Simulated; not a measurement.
Reaction: N2H4 (hydrazine, SMILES NN) → N2H4+ (parent SMILES NN, doublet) + e-
Each species at its own B3LYP-D3(BJ)/def2-TZVP minimum.

Property: adiabatic ionisation energy (0 K, harmonic B3LYP-D3(BJ) zero-point energies), in eV. UHF or UKS for unpaired electrons; spin-orbit terms are left out. CBS(X,Y): correlation extrapolated as X^-3, Hartree-Fock from the larger set. A bracket is a step between two methods taken in the basis named. Functionals run without relativity, which enters their misses. Double hybrids freeze cores in their MP2 part. 'core' is core correlation in cc-pwCVTZ, 'X2C' scalar relativity in cc-pVTZ-DK, both at CCSD(T). The spin of H4N2+ (parent SMILES NN, doublet) was assumed, and the state is the lowest solution found for it.

Measured: 8.10 eV (CCCBDB table in ASE).

Task: How far off this value is PBE/def2-TZVPD, in which direction, and which of these levels come nearer: r2SCAN/def2-TZVPD, B3LYP/def2-TZVPD, wB97M-V/def2-TZVPD, B2PLYP/def2-TZVPD, CCSD(T)/CBS(cc-pVTZ,cc-pVQZ) + core + X2C?

Result: PBE gives 7.73 eV, 0.37 eV below it. Errors of the others: r2SCAN/def2-TZVPD -0.42; B3LYP/def2-TZVPD -0.24; wB97M-V/def2-TZVPD -0.24; B2PLYP/def2-TZVPD -0.27; CCSD(T)/CBS(cc-pVTZ,cc-pVQZ) + core + X2C -0.09; CCSD(T)/CBS(cc-pVTZ,cc-pVQZ) + [CCSDT(Q) - CCSD(T)]/cc-pVTZ + core + X2C -0.10 eV. The misses of the coupled-cluster levels may lie largely in the measured value: hydrazine changes shape strongly on ionisation, which makes the adiabatic onset weak and easily read too high. Nearer than PBE: B3LYP/def2-TZVPD, wB97M-V/def2-TZVPD, B2PLYP/def2-TZVPD, CCSD(T)/CBS(cc-pVTZ,cc-pVQZ) + core + X2C, CCSD(T)/CBS(cc-pVTZ,cc-pVQZ) + [CCSDT(Q) - CCSD(T)]/cc-pVTZ + core + X2C.
